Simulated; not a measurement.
System: CHF3, charge 0, singlet. CHF3 (SMILES FC(F)F).
B3LYP-D3(BJ)/def2-TZVP minimum from the program:
```xyz
5

C      0.0005     0.0013     0.3394
H      0.0023     0.0053     1.4297
F      0.0060     1.2554    -0.1331
F      1.0843    -0.6338    -0.1277
F     -1.0909    -0.6231    -0.1243
```

Total energies in cc-pVDZ, 26 correlated electrons, 4 frozen orbitals. UHF or UKS for unpaired electrons; spin-orbit terms are left out. Correlated methods leave the cores frozen. No relativity.

```
method    program  energy (Eh)  minus CCSDT(Q) (mEh)
--------  -------  -----------  --------------------
HF        unnamed   -336.78852                719.78
MP2       unnamed   -337.47959                 28.71
CCSD      unnamed   -337.49302                 15.28
CCSD(T)   unnamed   -337.50634                  1.96
CCSDT(Q)  unnamed   -337.50830                  0.00
```

Rough core times of the program's runs on a shared machine: CCSD(T) under 20 s, CCSDT(Q) 6 min.
